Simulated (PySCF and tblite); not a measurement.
C4H11N, numbered as in [CH3:1][C:2]([CH3:3])([CH3:4])[NH2:5].

Search: ETKDG and KDG, MMFF94s, GFN2-xTB, 90 starts; geometries at PBE0-D3(BJ)/def2-SVP. Free energies are CAM-B3LYP-D3(BJ)/def2-TZVP (IEF-PCM, chloroform) single points with GFN2-xTB rigid-rotor and vibrational terms (modes under about 100 cm⁻¹ blended into free rotors). Symmetry numbers and mirror images are counted. Conformers within 3 kcal/mol (GFN2-xTB free energy) were kept, 8 at most. GIAO shieldings: WP04/pcSseg-1 (IEF-PCM, chloroform). Shifts are against TMS (¹H), TMS (¹³C), NH3 (¹⁵N) at the same level. Run with PySCF (density fitting) and tblite.

Torsions listed: C1–C2–N5–H5.

```json
{"conformer": "1", "shape": "-58°", "weight %": "100.0", "dipole D": "1.61"}
```

Q: How do the computed shifts compare with measured ones?

A: 
| nucleus | signal | leading conformer | average | measured | medium |
| --- | --- | --- | --- | --- | --- |
| ¹H | H1/H3/H4 | 1.03 | 1.03 | 1.15 | not stated per compound (mostly CDCl3 or CCl4) |
| ¹³C | C1/C3/C4 | 33.2 | 33.2 | 32.9 | not stated per compound (mostly CDCl3 or CCl4) |
| ¹³C | C2 | 52.1 | 52.1 | 47.2 | not stated per compound (mostly CDCl3 or CCl4) |

Measured values: Pretsch, Buehlmann, Badertscher, Structure Determination of Organic Compounds, 4th ed. (2009). Mean difference for ¹³C: 2.60 ppm, scatter 2.30 ppm. The computed shifts are unscaled and lack vibrational corrections.


¹⁵N shifts are against a computed isolated NH3 molecule, about 20 ppm from the liquid.

The run behind this (16 atoms in its input) took 51 s of wall time on one thread of Arm Neoverse V2. The host was shared with other jobs, which can slow a run.
